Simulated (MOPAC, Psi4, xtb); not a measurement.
Two rigid molecules brought together: CH4 ··· C2H6 (SMILES C and CC). Monomers: optimised at B3LYP-D3(BJ) (def2-TZVP), held rigid. Orientation: lowest of the rigid-body minima from ten starts at GFN2-xTB. The monomers approach along the line of their centres of mass (distance R); nothing else relaxes.

Levels of theory: GFN1-xTB (xtb); PM6, restricted, heats of formation (MOPAC); PM7, restricted, heats of formation (MOPAC); SAPT0/jun-cc-pVDZ, frozen core (Psi4).

Interaction energies in kcal/mol; the last columns give the difference from SAPT0:

| R / Å | GFN1-xTB | PM6 | PM7 | SAPT0/jun-cc-pVDZ | GFN1-xTB − SAPT0/jun-cc-pVDZ | PM6 − SAPT0/jun-cc-pVDZ | PM7 − SAPT0/jun-cc-pVDZ |
|---|---|---|---|---|---|---|---|
| 3.37 | 0.53 | 0.15 | -0.39 | 0.74 | -0.20 | -0.59 | -1.13 |
| 3.53 | -0.06 | -0.15 | -0.68 | 0.12 | -0.18 | -0.27 | -0.80 |
| 3.79 | -0.44 | -0.23 | -0.75 | -0.28 | -0.16 | 0.05 | -0.47 |
| 3.96 | -0.50 | -0.19 | -0.72 | -0.35 | -0.15 | 0.16 | -0.37 |
| 4.20 | -0.48 | -0.12 | -0.65 | -0.34 | -0.14 | 0.22 | -0.31 |
| 4.38 | -0.43 | -0.09 | -0.60 | -0.30 | -0.13 | 0.21 | -0.30 |
| 4.65 | -0.35 | -0.05 | -0.52 | -0.23 | -0.11 | 0.18 | -0.29 |
| 4.93 | -0.27 | -0.03 | -0.43 | -0.17 | -0.09 | 0.14 | -0.26 |
| 5.49 | -0.15 | -0.01 | -0.25 | -0.09 | -0.06 | 0.08 | -0.16 |
| 6.18 | -0.08 | -0.01 | -0.11 | -0.05 | -0.03 | 0.04 | -0.06 |
| 7.13 | -0.03 | 0.00 | -0.06 | -0.02 | -0.01 | 0.02 | -0.04 |
| 8.42 | -0.01 | 0.00 | -0.02 | -0.01 | 0.00 | 0.01 | -0.01 |

GFN1-xTB is furthest from SAPT0/jun-cc-pVDZ at 3.37 (-0.20 kcal/mol, below); its mean absolute difference over the points is 0.11 kcal/mol.

PM6 is furthest from SAPT0/jun-cc-pVDZ at 3.37 (-0.59 kcal/mol, below); its mean absolute difference over the points is 0.16 kcal/mol.

PM7 is furthest from SAPT0/jun-cc-pVDZ at 3.37 (-1.13 kcal/mol, below); its mean absolute difference over the points is 0.35 kcal/mol.
